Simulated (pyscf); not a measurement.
A first-order saddle from PySCF, ωB97X-D3(BJ)/def2-SVP:

```xyz
12

C     -0.9560    -0.4168    -0.8780
C     -0.2758     0.3923     0.2040
C     -1.1605     0.9377     1.3030
H     -1.5644    -1.2274    -0.4457
H     -0.2239    -0.8665    -1.5658
H     -1.6302     0.2250    -1.4731
H      0.5225    -0.4012     0.7743
H      0.4249     1.1430    -0.1970
H     -0.5713     1.4485     2.0792
H     -1.7375     0.1319     1.7848
H     -1.8835     1.6649     0.8917
O      1.2597    -1.2199     1.3745
```
Charge 0, spin multiplicity 3.

Surface: triplet, charge 0. Lowest wavenumbers (cm⁻¹): 1349i, 69, 139, 191, 245.

Q: What reaction is this the transition state of?

A: H₃C–CH₂–CH₃ (SMILES CCC) + O (SMILES [O]) [triplet] ⇌ H₃C–CH•–CH₃ (SMILES C[CH]C) + OH• (SMILES [OH]), a hydrogen abstraction read from left to right: C–H broken and H–O formed. At ωB97M-D3(BJ)/def2-TZVP it lies +6.0 kcal/mol from the left side and +6.3 kcal/mol from the right (each side as separated species at their lowest minima found). On the product side the descent ends in a complex, 4.7 kcal/mol under the separated species and 10.0 kcal/mol under the saddle at ωB97X-D3(BJ)/def2-TZVP. H₃C–CH•–CH₃ + OH• also meet on a surface of lower spin, which isn't treated here. One saddle was located; it need not be the lowest between these sides. The angle at the transferred H is 177°. Left out: the spin-orbit lowering of OH, O.
